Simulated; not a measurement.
Born–Oppenheimer molecular dynamics of AlClH4O (7 atoms, charge 0, multiplicity 1). It starts from a rough guess of a transition structure, not a stationary point.

Level of theory: UKS PBE0/6-31G*.

| Item | Value |
| --- | --- |
| ensemble | NVE (velocity Verlet) |
| time step | 0.5 fs |
| steps asked | 150 |
| starting velocities drawn for | 600 K |
| seed | 410788 |

First frame:

```xyz
7
Properties=species:S:1:pos:R:3
Al -0.818 -0.611 0.002
Cl 1.506 -1.118 1.057
H -1.115 -1.487 -1.218
H -1.890 -0.245 1.031
H 1.205 0.354 0.153
O 0.428 1.095 -0.527
H 0.684 2.013 -0.497
```

**Question.** What does the run give?

**Answer.** The run went to its last step.

```yaml
steps_done: 150
time_covered: 75 fs
mean_temperature_over_the_second_half: 1743 K
spread_of_the_potential_energy_over_the_second_half: 40.6 meV per atom
mean_potential_energy_of_the_second_half_above_the_start: -106.3 meV per atom
```

The conserved energy stayed within 3 meV per atom of its start (net change 0.13 meV per atom), so there is no drift, though single steps change it by up to 23 meV in the whole system, a sign of fast motions only just resolved. The system heated up, since it started high on the potential surface and ran downhill. A run of 0.075 ps of so small a system gives no equilibrium averages. The orbitals stay closed-shell, which can raise the energy where a bond breaks towards radicals; this wasn't checked here.

**Question.** What happens to the structure?

**Answer.** The step under study would form Al1–O6, Cl2–H5 and break Al1–Cl2, H5–O6. These pairs go: Al1–O6 2.18 → 2.46 Å, Cl2–H5 1.75 → 3.42 Å, Al1–Cl2 2.60 → 2.32 Å, H5–O6 1.27 → 1.18 Å. In the last frame they stand as before the step (other bonds may differ from the relaxed reactants and products). These pairs come and go: their bonding changes 10 times, last at 63 of 75 fs, so the outcome isn't settled. It ends as AlClH2 + H2O. Pairs count as bonded within 1.25 times the sum of covalent radii (0.12 Å more for H–H). This is one draw of velocities; another would differ in detail.

**Question.** How do temperature and energy run in time?

**Answer.** 
| time (fs) | T (K) | potential energy less start (eV) | conserved less start (meV/atom) |
| --- | --- | --- | --- |
| 0.0 | 600 | 0.000 | 0.00 |
| 6.0 | 623 | -0.011 | 0.51 |
| 12.0 | 1221 | -0.402 | -0.13 |
| 18.0 | 2093 | -0.974 | -1.37 |
| 24.0 | 1404 | -0.519 | -0.01 |
| 30.0 | 1796 | -0.786 | -1.97 |
| 36.0 | 1372 | -0.499 | 0.01 |
| 42.0 | 801 | -0.113 | 2.43 |
| 48.0 | 1393 | -0.512 | 0.14 |
| 54.0 | 2646 | -1.338 | -2.19 |
| 60.0 | 2450 | -1.216 | -2.87 |
| 66.0 | 1262 | -0.426 | 0.22 |
| 72.0 | 1575 | -0.644 | -1.93 |

The run took 8.7 min on 1 thread of Arm Neoverse V1, on a shared host, peak memory 0.15 GiB.
